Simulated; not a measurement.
# CH4S2: energy of protonation at one site, by script

The task is the energy of protonation at one site, for CH4S2.

Computed with an electronic-structure code, driven from Python. Level of theory: PBE0/6-31G*.

### Step 1. The structure

Bond lengths: S1–C2 1.739 Å, C2–S3 1.792 Å, S1–H4 1.312 Å, C2–H5 1.087 Å, C2–H6 1.105 Å, S3–H7 1.385 Å. Angles: S1–C2–S3 109.3°, S1–C2–H5 109.6°, S1–C2–H6 109.2°, S3–C2–H5 108.3°, S3–C2–H6 110.5°, H5–C2–H6 110.0°, C2–S1–H4 97.4°, C2–S3–H7 96.5°.

The script reads ch4s2.xyz:

```xyz
7

S    -1.23700    1.11670   -0.46140
C    -0.09090    0.13200    0.39960
S     1.13340   -0.49400   -0.74950
H    -1.45160    0.29270   -1.45950
H    -0.60300   -0.71560    0.84740
H     0.39200    0.73950    1.18560
H     1.91830   -1.13910    0.19220
```

### Step 2. The script

Contents of pa_ch4s2.py:

```python
"""Proton affinity of CH4S2 at one site."""

import dft
import numpy as np


def main() -> None:
    mol = dft.Crystal.molecule_from_extxyz("ch4s2.xyz")

    calc = (
        mol.calculation()
        .basis(gaussian="6-31G*")
        .functional("pbe0")
    )
    symbols = [site.symbol for site in mol.cartesian_sites]
    start = np.array([site.position_ang for site in mol.cartesian_sites], dtype=float)
    summary = calc.relax(force_tolerance=0.01).run().report
    end = np.array(summary["positions_ang"])

    # start the new hydrogen opposite the existing bonds
    away = sum((end[0] - end[j]) / np.linalg.norm(end[0] - end[j]) for j in [1, 3]) + np.array([0.15, 0.1, -0.2])
    proton = end[0] + 1.4 * away / np.linalg.norm(away)
    acid = dft.Crystal.molecule()
    for symbol, place in zip(symbols, end):
        acid = acid.atom(symbol, place.tolist())
    acid = acid.atom("H", proton.tolist())
    protonated = (
        acid.calculation()
        .basis(gaussian="6-31G*")
        .functional("pbe0")
        .charge(1)
        .relax(force_tolerance=0.01, max_steps=80)
    )
    after = protonated.run().report
    xyz = np.array(after["positions_ang"])
    reach = np.linalg.norm(xyz[:-1] - xyz[-1], axis=1)
    print(f"base {summary['free_energy_ev']:.5f} eV, protonated {after['free_energy_ev']:.5f} eV")
    print(f"the proton ends {reach.min():.3f} A from {symbols[reach.argmin()]}{reach.argmin()}")
    print(f"electronic proton affinity {23.060548 * (summary['free_energy_ev'] - after['free_energy_ev']):.1f} kcal/mol")


if __name__ == "__main__":
    main()
```

### Step 3. The calls as engine input

The package turns the script's settings into the engine's input (first run):

```yaml
crystal:
  periodic: [false, false, false]
  atoms:
    - { symbol: S, position_ang: [-1.237, 1.1167, -0.4614] }
    - { symbol: C, position_ang: [-0.0909, 0.132, 0.3996] }
    - { symbol: S, position_ang: [1.1334, -0.494, -0.7495] }
    - { symbol: H, position_ang: [-1.4516, 0.2927, -1.4595] }
    - { symbol: H, position_ang: [-0.603, -0.7156, 0.8474] }
    - { symbol: H, position_ang: [0.392, 0.7395, 1.1856] }
    - { symbol: H, position_ang: [1.9183, -1.1391, 0.1922] }
basis:
  gaussian:
    orbitals: "6-31G*"
hamiltonian:
  xc: pbe0
relax:
  f_tol: 0.01
```

### Step 4. Launch

On the command line:

```sh
$ python pa_ch4s2.py
```

The program printed:

```text
base -22762.71910 eV, protonated -22770.88774 eV
the proton ends 1.351 A from S0
electronic proton affinity 188.4 kcal/mol
```

It took 54 s on 1 thread of Arm Neoverse V1, shared host; peak memory 0.19 GiB.

### Step 5. What changed from run to run

The engine's inputs for the other runs:

Run 2, against run 1:

```diff
@@ -4,7 +4,8 @@
-    - { symbol: S, position_ang: [-1.237, 1.1167, -0.4614] }
-    - { symbol: C, position_ang: [-0.0909, 0.132, 0.3996] }
-    - { symbol: S, position_ang: [1.1334, -0.494, -0.7495] }
-    - { symbol: H, position_ang: [-1.4516, 0.2927, -1.4595] }
-    - { symbol: H, position_ang: [-0.603, -0.7156, 0.8474] }
-    - { symbol: H, position_ang: [0.392, 0.7395, 1.1856] }
-    - { symbol: H, position_ang: [1.9183, -1.1391, 0.1922] }
+    - { symbol: S, position_ang: [-1.2228503637113612, 1.1787652457598536, -0.5233928187153216] }
+    - { symbol: C, position_ang: [-0.04791936657495999, 0.1462842579506278, 0.3859144216517226] }
+    - { symbol: S, position_ang: [1.3305710999034028, -0.38238404487076516, -0.6887625754841545] }
+    - { symbol: H, position_ang: [-1.6087920033669951, 0.23066888836722094, -1.398298747718974] }
+    - { symbol: H, position_ang: [-0.5502871545099288, -0.7232643751593555, 0.81504625879001] }
+    - { symbol: H, position_ang: [0.31817243914847915, 0.7764488566608363, 1.2003680670889294] }
+    - { symbol: H, position_ang: [1.8423053491113626, -1.2943188287084175, 0.16352539438778835] }
+    - { symbol: H, position_ang: [-1.43685591635075, 2.5612899040477743, -0.5765641706388692] }
@@ -15,0 +17 @@
+total_charge: 1.0
@@ -17,0 +20 @@
+  max_steps: 80
```

### Step 6. What the script built

Run 2 starts from these 8 atoms:

```xyz
8

S    -1.223    1.179   -0.523
C    -0.048    0.146    0.386
S     1.331   -0.382   -0.689
H    -1.609    0.231   -1.398
H    -0.550   -0.723    0.815
H     0.318    0.776    1.200
H     1.842   -1.294    0.164
H    -1.437    2.561   -0.577
```

Lines on the test bed's own set-up are left out of the output.

### Step 7. Run by run

From the records of these 2 runs:

| run | system | energy (eV) | SCF cycles in all | CPU time (s) |
| --- | --- | --- | --- | --- |
| 1 | CH4S2 | -22762.7191 | 70 | 17 |
| 2 | CH5S2, charge +1 | -22770.8877 | 123 | 36 |

Totals carry meaning only in balanced differences at one level of theory.

### Step 8. Path of the relaxation of run 1

Relaxation path:

| step | E - E(step 1) (eV) | largest force component (eV/Å) |
| --- | --- | --- |
| 1 | 0.0000 | 2.0538 |
| 2 | -0.1392 | 0.7234 |
| 3 | -0.1604 | 0.3163 |
| 4 | -0.1661 | 0.2869 |
| 5 | -0.1707 | 0.0241 |
| 6 | -0.1708 | 0.0200 |
| 7 | -0.1708 | 0.0033 |

Step 1 is the start.

Before: Bond lengths: S1–C2 1.739 Å, C2–S3 1.792 Å, S1–H4 1.312 Å, C2–H5 1.087 Å, C2–H6 1.105 Å, S3–H7 1.385 Å. Angles: S1–C2–S3 109.3°, S1–C2–H5 109.6°, S1–C2–H6 109.2°, S3–C2–H5 108.3°, S3–C2–H6 110.5°, H5–C2–H6 110.0°, C2–S1–H4 97.4°, C2–S3–H7 96.5°.

After: Bond lengths: S1–C2 1.809 Å, C2–S3 1.826 Å, S1–H4 1.347 Å, C2–H5 1.092 Å, C2–H6 1.093 Å, S3–H7 1.349 Å. Angles: S1–C2–S3 111.1°, S1–C2–H5 110.7°, S1–C2–H6 105.2°, S3–C2–H5 110.4°, S3–C2–H6 110.6°, H5–C2–H6 108.7°, C2–S1–H4 96.4°, C2–S3–H7 96.3°.

### Step 9. Path of the relaxation of run 2

Relaxation path:

| step | E - E(step 1) (eV) | largest force component (eV/Å) |
| --- | --- | --- |
| 1 | 0.0000 | 1.8445 |
| 2 | -0.8692 | 1.9629 |
| 3 | -1.3245 | 1.6317 |
| 4 | -1.5814 | 1.1192 |
| 5 | -1.7013 | 0.4117 |
| 6 | -1.7252 | 0.4434 |
| 7 | -1.7832 | 0.4082 |
| 8 | -1.7734 | 1.4219 |
| 9 | -1.8164 | 0.1652 |
| 10 | -1.8302 | 0.2465 |
| 11 | -1.8383 | 0.1079 |
| 12 | -1.8397 | 0.0725 |
| 13 | -1.8404 | 0.0539 |
| 14 | -1.8408 | 0.0063 |

Step 1 is the start. Step 8 was tried and not accepted.

Before: Bond lengths: S1–C2 1.809 Å, C2–S3 1.826 Å, S1–H4 1.347 Å, C2–H5 1.092 Å, C2–H6 1.093 Å, S3–H7 1.349 Å, S1–H8 1.400 Å. Angles: S1–C2–S3 111.1°, S1–C2–H5 110.7°, S1–C2–H6 105.2°, S3–C2–H5 110.4°, S3–C2–H6 110.6°, H5–C2–H6 108.7°, C2–S1–H4 96.4°, C2–S1–H8 133.0°, H4–S1–H8 128.8°, C2–S3–H7 96.3°.

After: Bond lengths: S1–C2 1.901 Å, C2–S3 1.774 Å, S1–H4 1.350 Å, C2–H5 1.093 Å, C2–H6 1.093 Å, S3–H7 1.346 Å, S1–H8 1.351 Å. Angles: S1–C2–S3 117.1°, S1–C2–H5 103.5°, S1–C2–H6 102.2°, S3–C2–H5 115.0°, S3–C2–H6 109.7°, H5–C2–H6 108.3°, C2–S1–H4 99.0°, C2–S1–H8 98.1°, H4–S1–H8 94.3°, C2–S3–H7 96.7°.

### Step 10. What came out

```
                             quantity           value
           electronic proton affinity  188.4 kcal/mol
                        runs compared               2
     moves of the relaxation of run 1               6
               energy gained in run 1        0.171 eV
last largest force component of run 1     0.0033 eV/Å
     moves of the relaxation of run 2              12
               energy gained in run 2        1.841 eV
last largest force component of run 2     0.0063 eV/Å
```

What this shows: Run 1: The relaxation took 6 moves; the largest shift is 0.235 Å, of atom 3 (S). Run 2: The relaxation took 12 moves; the largest shift is 1.106 Å, of atom 7 (H). So large a move can change the bonding: the results belong to the relaxed structure. The proton is put on one chosen atom, which needn't be the most basic site, so the molecule's proton affinity can be higher; the ends are stationary points, not checked by frequencies, and zero-point and thermal terms count only where printed.
